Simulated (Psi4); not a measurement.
# wB97X-D/def2-TZVPD (sweep point 7) run of H4MgN2 (Mg(NH2)2)

Aim: the vertical singlet–triplet gap of H4MgN2 (Mg(NH2)2) at wB97X-D/def2-TZVPD (sweep point 7), from 2 runs. 

The results are computed with Psi4 1.11.

### Step 1. The system as given

The species is H4MgN2 (7 atoms), typed as a singlet with charge 0. SMILES: `[NH2][Mg][NH2]`. The shape comes from GFN1-xTB, which is rough for such elements, and wasn't checked as a minimum.

Bond lengths: Mg1–N2 1.920 Å, Mg1–N5 1.920 Å, N2–H3 1.014 Å, N2–H4 1.017 Å, N5–H6 1.016 Å, N5–H7 1.014 Å. Angles: N2–Mg1–N5 141.7°, Mg1–N2–H3 114.0°, Mg1–N2–H4 107.1°, Mg1–N5–H6 107.9°, Mg1–N5–H7 113.5°, H3–N2–H4 105.3°, H6–N5–H7 105.3°.

### Step 2. The energy at wB97X-D/def2-TZVPD (sweep point 7)

File job.in:

```
memory 1.6 GB

molecule molecule1 {
  Mg    -0.223650     0.286500    -0.000720
  N      0.287850    -0.092030     1.810570
  H      0.314170     0.724620     2.411120
  H     -0.431690    -0.692020     2.204970
  N      0.070450    -0.303550    -1.804360
  H      0.740990     0.327400    -2.234660
  H     -0.758130    -0.250920    -2.386910
  symmetry c1
}

set {
  basis                def2-TZVPD
  puream               true
  scf_type             pk
  dft_radial_points    99
  dft_spherical_points 590
  d_convergence        1e-10
  e_convergence        1e-10
}

e, wfn = energy("wb97x-d", return_wfn=True)
```

On the command line:

```sh
psi4 -i job.in -o job.out -n 1
```

job.out, shortened:

```text
[...]
  Running in c1 symmetry.
[...]
  Nuclear repulsion =   82.967765245436823
[...]
  Multiplicity = 1
[...]
  Nalpha       = 15
  Nbeta        = 15
[...]
   @RKS iter   2:  -310.96637433587864    4.30445e-01   1.00379e-02 ADIIS/DIIS
[...]
   @RKS iter  14:  -312.01777097595482    1.70530e-13   5.95096e-10 DIIS
[...]
    Orbital Energies [Eh]
    ---------------------
    Doubly Occupied:
       1A    -46.933118     2A    -14.369896     3A    -14.369824
       4A     -3.197645     5A     -1.931540     6A     -1.929612
       7A     -1.922223     8A     -0.884076     9A     -0.880958
      10A     -0.516349    11A     -0.515478    12A     -0.418693
      13A     -0.388801    14A     -0.319628    15A     -0.305342
[...]
  @RKS Final Energy:  -312.01777097595527
   => Energetics <=
    Nuclear Repulsion Energy =             82.9677652454368229
    One-Electron Energy =                -596.8404934914346995
    Two-Electron Energy =                 224.3528726799567892
    DFT Exchange-Correlation Energy =     -22.4961473218310530
    Empirical Dispersion Energy =          -0.0017680880830666
    VV10 Nonlocal Energy =                  0.0000000000000000
    Total Energy =                       -312.0177709759552158
[...]
 Multipole Moments:
 ------------------------------------------------------------------------------------
     Multipole            Electronic (a.u.)      Nuclear  (a.u.)        Total (a.u.)
 ------------------------------------------------------------------------------------
 L = 1.  Multiply by 2.5417464519 to convert [e a0] to [Debye]
 Dipole X            :         -0.9569615           -0.0980622           -1.0550237
 Dipole Y            :          1.2180669            0.0107016            1.2287685
 Dipole Z            :         -0.0047942           -0.0094701           -0.0142643
 Magnitude           :                                                    1.6196142
[...]
```

Wall time 98 s (1 thread of Intel Xeon Platinum 8259CL at 2.50GHz (Skylake/Cascade Lake), shared host); peak memory 1.1 GiB.

### Step 3. The triplet, same level

File h4mgn2.in:

```
memory 1600 MB

molecule {
  0 3
  Mg    -0.223650     0.286500    -0.000720
  N      0.287850    -0.092030     1.810570
  H      0.314170     0.724620     2.411120
  H     -0.431690    -0.692020     2.204970
  N      0.070450    -0.303550    -1.804360
  H      0.740990     0.327400    -2.234660
  H     -0.758130    -0.250920    -2.386910
  symmetry c1
}

set {
  basis                def2-TZVPD
  reference            uks
  puream               true
  scf_type             pk
  dft_radial_points    99
  dft_spherical_points 590
  d_convergence        1e-10
  e_convergence        1e-10
  maxiter              150
}

e_tot, wfn = energy("wb97x-d", return_wfn=True)
```

On the command line:

```sh
psi4 h4mgn2.in h4mgn2.out -n 1
```

h4mgn2.out, shortened:

```text
[...]
  Running in c1 symmetry.
[...]
  Nuclear repulsion =   82.967765245436823
[...]
  Multiplicity = 3
[...]
  Nalpha       = 16
  Nbeta        = 14
[...]
   @UKS iter   3:  -311.87772408272616   -3.92761e-01   4.38599e-04 DIIS/ADIIS
[...]
   @UKS iter  24:  -311.88246740086629    1.70530e-13   9.97760e-11 DIIS
[...]
   @S^2 Expected:                2.000000000E+00
[...]
  @UKS Final Energy:  -311.88246740086629
   => Energetics <=
    Nuclear Repulsion Energy =             82.9677652454368229
    One-Electron Energy =                -595.5969707010679031
    Two-Electron Energy =                 223.1692711252784989
    DFT Exchange-Correlation Energy =     -22.4207649824306259
    Empirical Dispersion Energy =          -0.0017680880830666
    VV10 Nonlocal Energy =                  0.0000000000000000
    Total Energy =                       -311.8824674008662896
[...]
 Multipole Moments:
 ------------------------------------------------------------------------------------
     Multipole            Electronic (a.u.)      Nuclear  (a.u.)        Total (a.u.)
 ------------------------------------------------------------------------------------
 L = 1.  Multiply by 2.5417464519 to convert [e a0] to [Debye]
 Dipole X            :          0.4261303           -0.0980622            0.3280682
 Dipole Y            :         -0.4321523            0.0107016           -0.4214507
 Dipole Z            :         -0.0036841           -0.0094701           -0.0131542
 Magnitude           :                                                    0.5342494
[...]
```

Wall time 3.7 min (1 thread of Intel Xeon Platinum 8259CL at 2.50GHz (Skylake/Cascade Lake), shared host); peak memory 1.1 GiB.

### Step 4. What came out

At wB97X-D/def2-TZVPD (sweep point 7):

| quantity | value |
| --- | --- |
| singlet: total energy | -312.01777 Eh |
| singlet: dipole moment | 4.12 D |
| singlet: HOMO energy | -8.31 eV |
| singlet: LUMO energy | -0.06 eV |
| singlet: HOMO–LUMO gap | 8.25 eV |
| singlet: dispersion energy | -4.64 kJ/mol |
| triplet: total energy | -311.88247 Eh |
| triplet: dipole moment | 1.36 D |
| triplet: HOMO energy (highest over α and β) | -4.82 eV |
| triplet: LUMO energy (lowest over α and β) | -3.93 eV |
| triplet: dispersion energy | -4.64 kJ/mol |
| triplet: ⟨S²⟩ | 2.010 |
| vertical energy of the triplet above the singlet | 3.682 eV |

In words: At this shape the triplet lies 3.68 eV (355 kJ/mol) above the singlet.
